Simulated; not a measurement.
Input file:

```yaml
crystal:
  periodic: [false, false, false]
  atoms:
    - {symbol: Cl, position_ang: [0.000000, 0.791116, 4.017905]}
    - {symbol: B, position_ang: [0.000000, 1.684512, 2.543023]}
    - {symbol: Ge, position_ang: [0.000000, -0.639092, -2.289358]}
    - {symbol: H, position_ang: [0.000000, 0.163661, -3.611742]}
basis:
  gaussian: {orbitals: "6-31G*", point_charges: [{charge: 1.00, position_ang: [4.074, -0.696, 0.946]}]}
magnetization: {spin_polarized: false, initial_magnetization: 4}
correlation: {active_space: {ras: {orbitals: [5, 4, 42], electrons: 14, max_holes: 2, max_particles: 2}, fixed_orbitals: true}}
```

```sh
$ dft run in.yaml --threads 1 --pin off --events-out ev --progress --plain --max-ram 2393MiB
```

Question: How does this run end?

Answer: Refused. The input was made wrong on purpose (multiplicity of wrong parity), so the run isn't a sound calculation of what was asked.
```
Error: a molecule whose nuclei and cores have a total charge of 55 cannot have a net charge of 0 together with 4 unpaired electrons
```

Time and hardware: the calculation behind this (4 atoms in its input) lasted 0.03 s of wall time on one thread of Arm Neoverse V1. The host was shared, so the time is rough. The program was a development build.
